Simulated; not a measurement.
in.yaml

```yaml
crystal:
  periodic: [false, false, false]
  atoms:
    - {symbol: Cl, position_ang: [-0.805092, 0.019664, 0.000000]}
    - {symbol: H, position_ang: [0.521908, 0.019664, 0.000000]}
    - {symbol: N, position_ang: [1.847908, 0.019664, 0.000000]}
    - {symbol: H, position_ang: [2.116989, -0.984563, 0.000000]}
basis:
  gaussian: {orbitals: cc-pVDZ}
magnetization: {spin_polarized: false, initial_magnetization: 2}
correlation: {method: sc_nevpt2, electrons: valence, active_space: {window: {electrons: 4, orbitals: 3}}}
accuracy: high
output: {forces: true}
```

```sh
$ dft run in.yaml --threads 1 --pin off --events-out ev --progress --plain --max-ram 2393MiB
```

Log:

```
857 factors; integrals over basis functions are off by at most 3.8e-9 eV
mean field evaluation 1: about -14013.3219 eV, gradient 1.3e1 eV
mean field evaluation 2: about -14013.3420 eV, gradient 1.3e1 eV
mean field evaluation 4: about -14014.2994 eV, gradient 1.9e0 eV
mean field evaluation 8: about -14014.3354 eV, gradient 3.4e-1 eV
mean field evaluation 16: about -14014.3371 eV, gradient 2.7e-7 eV
mean field evaluation 32: about -14010.5847 eV, gradient 5.8e-1 eV
mean field -14014.33705487 eV, -515.0173875076 hartree, gradient 2.4e-8 eV, S^2 2.000000; 2 other end points of the search recorded, 0 dependent functions left out
reference -14014.33705487 eV, -515.0173875076 hartree; 14, 12 occupied and 28, 30 virtual orbitals, 857 factors
state -14014.33705487 eV, -515.0173875076 hartree
state -14014.33705487 eV, -515.0173875076 hartree; corrected -14021.68803749 eV, -515.2875311362 hartree
WARN: 1 active orbitals are nearly empty or full. The corrections depend on them more than the energy does, and are more stable in an active space without them
the calculation of the forces begins
Error: an active orbital is full or empty, and SC-NEVPT2 has no forces then: leave it out of the active space
```

The run gave no result to rely on (stopped by an error).

Ran on 1 thread of Arm Neoverse V2, shared host: 1.2 s wall, 0.09 GiB peak host memory.
